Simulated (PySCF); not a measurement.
Gas-phase reaction: 3 CH₄ + CH₃COOH = 2 CH₃OH + C₃H₈

Computed with PySCF and rigid-rotor harmonic-oscillator thermochemistry at 1 bar. Table values come from the NASA 1993 polynomials. † marks an energy on the PBE0/def2-TZVP geometry and frequencies. MP2 and CCSD(T) freeze the core. All species are closed-shell singlets. B3LYP is the form with VWN-RPA correlation. MP2 isn't extrapolated to the basis-set limit; its ΔH°(298 K) is 171.9 kJ in def2-SVP and 149.7 kJ in def2-TZVPP. CCSD(T) isn't extrapolated to the basis-set limit; its ΔH°(298 K) is 167.4 kJ in def2-SVP and 148.2 kJ in def2-TZVPP. The harmonic model lacks anharmonicity and excited electronic states, which grow with temperature; levels with a mode under 35 cm⁻¹ are left out. Internal rotation in CH₃COOH, CH₃OH, C₃H₈ is treated as a harmonic vibration of one conformer, which makes the entropy rough.

```csv
level,"ΔH°(298 K), kJ",minus table,"ΔG°(1400 K), kJ"
table,149.5,-,283.5
B3LYP/def2-TZVP†,172.3,22.8,314.7
CCSD(T)/def2-SVP†,167.4,17.9,309.8
CCSD(T)/def2-TZVPP†,148.2,-1.3,290.6
HF/def2-TZVP†,168.4,18.9,310.8
M06-2X/def2-TZVP†,144.0,-5.5,286.4
MP2/def2-SVP†,171.9,22.4,314.3
MP2/def2-TZVPP†,149.7,0.2,292.1
PBE0/def2-SVP†,157.5,8.0,299.9
```
